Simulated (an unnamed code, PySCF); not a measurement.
Stretching the O3–H5 bond in CH2O2 (SMILES O=CO) (multiplicity 1 held, fragments rigid). Energies count from the point at 0.972 Å.
Geometry at that point (charge 0, multiplicity 1):
| atom | x (Å) | y (Å) | z (Å) |
|---|---|---|---|
| O | -0.6135 | 0.9760 | 0.1578 |
| C | -0.3736 | -0.1900 | 0.0351 |
| O | 0.8480 | -0.7119 | -0.1686 |
| H | -1.1167 | -0.9967 | 0.0714 |
| H | 1.4829 | 0.0235 | -0.1960 |

Restricted levels (R-, RO-) in cc, def2 and unpolarised 6-31G sets keep to the state of the molecule at rest. Unrestricted levels (U-) break spin symmetry where that is lower. Active spaces are followed from a long bond inwards. Of the coupled-cluster curves, these end over 12 kcal/mol above U-CCSD(T), on another limit or by the restricted method's failure: R-CCSD/cc-pVTZ. Levels need not reach the same state.

Cores are frozen in the correlated methods. Rows in 6-31G* carry no dispersion term and start afresh at each structure (6-31G* with six Cartesian d functions).

The values were computed with the unnamed code (Gaussian basis) for Hartree–Fock, density functionals and correlated methods; PySCF for 6-31G* rows. Values without a source in brackets are computed.

Energies in kJ/mol.

```
R (Å)  U-r2SCAN/cc-pVTZ  U-B3LYP/6-31G*  U-B3LYP/cc-pVTZ  R-CCSD/cc-pVTZ  FIC-MRCISD+Q on CASSCF(4,3)/cc-pVTZ
-----  ----------------  --------------  ---------------  --------------  -----------------------------------
0.778               141             151              141             138                                  138
0.875                27              30               27              25                                   25
0.972                 0               0                0               0                                    0
1.069                18              16               18              21                                   21
1.166                58              54               59              65                                   64
1.312               135             128              136             147                                  145
1.458               213             205              216             230                                  226
1.701               328             320              334             352                                  341
1.944               400             396              412             442                                  419
2.235               445             440              457             513                                  468
2.624               471             465              481             559                                  491
3.110               481             474              491             580                                  499
```

Doubts at one or more of the structures used: a spin-contaminated determinant (U-r2SCAN/cc-pVTZ, U-B3LYP/6-31G*, U-B3LYP/cc-pVTZ); a restricted determinant that unrestricted orbitals would lower (R-CCSD/cc-pVTZ); other coupled-cluster roots lie near (R-CCSD/cc-pVTZ); T1 above 0.05 (R-CCSD/cc-pVTZ); active orbitals that take no part (FIC-MRCISD+Q on CASSCF(4,3)/cc-pVTZ).

The unnamed code is an electronic-structure program.
